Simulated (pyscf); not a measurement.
**Insertion: `[O]=[Zr]` [singlet] + `[OH2]` → `[O]=[ZrH][OH]`**

Gas phase, singlet surface, charge 0. Bonds broken: O3–H4. Bonds formed: Zr1–O3, Zr1–H4. PySCF, gas phase, ωB97X-D3(BJ)/def2-SVP geometries. MP2 and CC: frozen core, UHF for open shells. ΔMP2 is the change of the MP2 total energy from the triple- to the quadruple-zeta basis.

Transition state (Å):

```xyz
5

Zr     0.7261     1.5678     0.0547
O      1.5185     1.9540    -1.4286
O     -0.0581    -0.3419    -0.1000
H     -0.9266     0.4978    -0.3794
H     -0.0101    -0.8988    -0.8932
```

One imaginary mode, 1460i cm⁻¹; descent along it reached the two sides named, in the forms told below.

| bond | change | reactant side (Å) | saddle | product side |
|---|---|---|---|---|
| O3–H4 | breaks | 0.970 | 1.240 | 3.2 |
| Zr1–O3 | forms | 2.226 | 2.070 | 1.947 |
| Zr1–H4 | forms | 2.9 | 2.016 | 1.902 |

Electronic energies relative to the separated reactants (kJ/mol):

| level | barrier | reaction energy | reverse barrier |
|---|---|---|---|
| ωB97X-D3(BJ)/def2-TZVP | -49.9 | -338.7 | 288.8 |
| PBE/def2-TZVP | -85.4 | -312.6 | 227.1 |
| r²SCAN/def2-TZVP | -97.4 | -350.1 | 252.7 |
| B3LYP-D3(BJ)/def2-TZVP | -56.7 | -307.7 | 251.0 |
| PBE0-D3(BJ)/def2-TZVP | -63.1 | -314.5 | 251.4 |
| M06-2X/def2-TZVP | -33.1 | -283.3 | 250.3 |
| ωB97M-D3(BJ)/def2-TZVP | -34.2 | -303.2 | 268.9 |
| HF/def2-TZVP | 51.2 | -281.0 | 332.3 |
| MP2/def2-QZVPP | -39.2 | -283.9 | 244.7 |
| CCSD/def2-TZVPP | -15.3 | -282.6 | 267.3 |
| CCSD(T)/def2-TZVPP | -30.1 | -278.3 | 248.2 |
| CCSD(T)/def2-TZVPP + ΔMP2(QZVPP) | -31.7 | -283.3 | 251.6 |

With CCSD(T)/def2-TZVPP + ΔMP2(QZVPP) energies and thermal terms (ideal gas, 1 atm, RRHO with modes under 100 cm⁻¹ raised to 100, one conformer, R ln 2 for rigid chiral ones), in kJ/mol:

```csv
T (K),ΔH‡,ΔG‡,ΔH,ΔG
298,-45.5,-9.6,-294.7,-260.5
600,-44.7,26.6,-291.1,-227.0
900,-42.1,61.7,-285.9,-196.1
1200,-39.3,95.9,-280.5,-167.0
```

On the reactant side the descent ends in an adduct with a O–Zr contact, 90.6 kJ/mol under the separated species and 40.7 kJ/mol under the saddle at ωB97X-D3(BJ)/def2-TZVP. At ωB97X-D3(BJ), PBE, B3LYP-D3(BJ), PBE0-D3(BJ), M06-2X, ωB97M-D3(BJ), MP2, CCSD, CCSD(T), CCSD(T) the saddle lies under the separated reactants, which points to a path from their complex (located at ωB97X-D3(BJ) alone). The same holds at r²SCAN. All these energies are single points on the ωB97X-D3(BJ)/def2-SVP saddle; no other level's own saddle was sought. What is counted as formed (O–Zr) is already present as a longer contact in the reactant adduct; forming that adduct is a step of its own. One saddle was located; it need not be the lowest between these sides. The restricted singlet of the reactant ZrO is unstable towards spin polarisation, as is usual where a triplet lies low; its energy is less safe, and with it the barriers and reaction energies counted from it. The CCSD(T) − MP2 part came from the unnamed code, without density fitting, on the same reference. The frozen core leaves the outer d or s,p core shells of the metals and heavy elements correlated in the MP2 and CC values, and def2-TZVPP describes them poorly, which can shift differences by a few kcal/mol. Elements past Kr carry the def2 core potentials, without spin-orbit coupling.
